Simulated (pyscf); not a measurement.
[H₃C–Al(CH₃)–NH]• + hydrogen (H₂) → H₃C–Al(CH₃)–NH₂ + H atom (H•) (hydrogen abstraction; doublet surface; H–H broken, H–N formed). PySCF, gas phase, ωB97X-D3(BJ)/def2-SVP geometries. Energies in eV from the separated reactants.

| level | barrier | reaction energy |
|---|---|---|
| PBE/def2-TZVP | 0.03 | -0.58 |
| r²SCAN/def2-TZVP | 0.16 | -0.40 |
| PBE0-D3(BJ)/def2-TZVP | 0.14 | -0.60 |
| M06-2X/def2-TZVP | 0.34 | -0.56 |
| ωB97M-D3(BJ)/def2-TZVP | ? | -0.55 |
| HF/def2-TZVP | ? | ? |

**Question.** What belongs in the gaps?

**Answer.** 
- ωB97M-D3(BJ)/def2-TZVP, barrier: 0.27
- HF/def2-TZVP, barrier: 0.87
- HF/def2-TZVP, reaction energy: -0.30

The functionals in the table span 0.31 eV in this barrier, from PBE to M06-2X. This is the saddle that the search found; another between the same sides may lie lower. The angle at the transferred H is 160°.
